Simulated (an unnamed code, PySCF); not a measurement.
System: CH₃N, charge 0, multiplicity 1. SMILES: C=N
Geometry from a B3LYP-D3(BJ)/def2-TZVP (unnamed code) optimisation:
```
C
N 1 1.2631
H 2 1.0217 1 111.31
H 1 1.0903 2 118.89 3 -180.00
H 1 1.0949 4 116.21 2 -180.00
```


Wanted: enthalpy of formation at 298 K (from the atomisation energy, B3LYP-D3(BJ)/def2-TZVP harmonic zero-point and thermal terms from PySCF, and the atoms' enthalpies of formation in the G2/97 table; no spin-orbit terms, and no core term in the frozen-core levels), in eV. Correlated levels leave the core frozen unless marked. UHF or UKS for open shells. No spin-orbit coupling. Non-relativistic. The coupled-cluster limit lacks core correlation, which all-electron functionals hold. CBS(X,Y): correlation extrapolated as X^-3; Hartree-Fock from the larger set.

```
level           program  enthalpy of formation at 298 K (eV)
--------------  -------  -----------------------------------
HF/aug-cc-pVDZ  unnamed                                 7.22
```

Q: What does CCSD(T)/CBS(def2-TZVPPD,def2-QZVPPD) (unnamed code) give?

A: 0.99 eV
